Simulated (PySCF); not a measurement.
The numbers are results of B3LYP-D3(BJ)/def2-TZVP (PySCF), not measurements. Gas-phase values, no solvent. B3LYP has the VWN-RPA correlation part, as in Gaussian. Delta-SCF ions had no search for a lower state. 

Reference species (SMILES): `C1COC1` (neutral, multiplicity 1).

```yaml
HOMO–LUMO gap: 7.95 eV
S1 oscillator strength: 0.009
vertical ionisation energy (Delta-SCF): 9.58 eV
```

Changed species: `CC(C)=O`.

Problem. Predict the effect on the HOMO–LUMO gap, S1 oscillator strength and vertical ionisation energy (Delta-SCF).

Solution. the HOMO–LUMO gap decreases by 1.59 eV, to 6.36 eV; the S1 oscillator strength stays essentially unchanged; the vertical ionisation energy (Delta-SCF) rises by 0.04 eV, to 9.62 eV.
